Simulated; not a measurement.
`CSSC` + `c1cc[nH]c1` → `Cn1cccc1` + `CSS` at 400 K and 1 bar (substitution at a C–S bond).

Isolated molecules relaxed with PBE0-D4/def2-TZVP; ΔE leaves out vibrations. CCSD(T)/CBS adds triple-zeta CCSD(T) − MP2 to the extrapolated MP2 energy (def2 sets, frozen cores). Each species was taken in one conformer, which may not be the lowest.

| species | CCSD(T)/CBS energy (Eh) | H − E (kJ/mol) | S (J/(mol·K)) |
| --- | --- | --- | --- |
| `CSSC` | -875.26995 | 233.0 | 356.4 |
| `c1cc[nH]c1` | -209.90399 | 239.0 | 293.7 |
| `Cn1cccc1` | -249.15802 | 318.5 | 344.7 |
| `CSS` | -836.00794 | 149.0 | 316.6 |

H − E and S are ideal-gas, rigid-rotor, harmonic terms from PBE0-D4/def2-TZVP, for one conformer and one mirror image of each species. 1 Eh = 2625.50 kJ/mol, R = 8.31446 J/(mol·K).

Q: By hand: ΔE, ΔH, ΔS and ΔG.

A: ΔE = (-249.15802) + (-836.00794) − (-875.26995) − (-209.90399) = 0.00798 Eh = 21.0 kJ/mol. Δ(H − E) = 318.5 + 149.0 − 233.0 − 239.0 = -4.5, so ΔH = 16.5 kJ/mol. ΔS = 344.7 + 316.6 − 356.4 − 293.7 = 11.2 J/(mol·K). ΔG = 16.5 − 400 × (11.2)/1000 = 12.0 kJ/mol.

Q: By hand: the equilibrium constant, and the temperature at which ΔG would vanish if ΔH and ΔS stayed fixed.

A: log₁₀ K = −ΔG/(RT ln 10) = -1.6. ΔG = 0 at ΔH/ΔS = 1473 K, though so small a ΔS makes that figure unsure.

The number of gas molecules stays the same, so ΔS is small and ΔH decides. A doubt of 5 kJ/mol in ΔE shifts log₁₀ K by 0.7 here. Other conformers and mirror images would add mixing entropy, several J/(mol·K) or more a flexible species. These are equilibria of isolated gas molecules and say nothing of rates. Largest T1 diagnostic: 0.011 (customary marks: 0.02 for closed shells, 0.045 for open ones).

Wall-clock times of runs on species here (7 to 13 atoms): PBE0-D4/def2-TZVP relaxation (4 runs), 13 to 50 s each; PBE0-D4/def2-TZVP vibrational analysis (4 runs), 57 s to 9.3 min each. They ran on 2 to 4 threads of Arm Neoverse V2 (where recorded). Some hosts were shared with other jobs. The program was a development build.
